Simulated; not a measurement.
Input:

Input:
```yaml
crystal:
  periodic: [false, false, false]
  atoms:
    - {symbol: Si, position_ang: [-0.00000000, -0.00000000, 0.00000000]}
    - {symbol: H, position_ang: [0.87559489, 0.85467525, 0.83309847]}
    - {symbol: H, position_ang: [-0.82219976, -0.86546541, 0.87529791]}
    - {symbol: H, position_ang: [-0.88619780, 0.85452031, -0.82197187]}
    - {symbol: H, position_ang: [0.83280267, -0.84373015, -0.88642451]}
basis:
  gaussian:
    orbitals: def2-TZVP
hamiltonian:
  xc: {name: PBE0}
relax: {f_tol: 0.003, max_steps: 100}
```

Q: Predict the final energy.

A: -291.75601 Eh (PBE0/def2-TZVP). The basis has 61 functions.
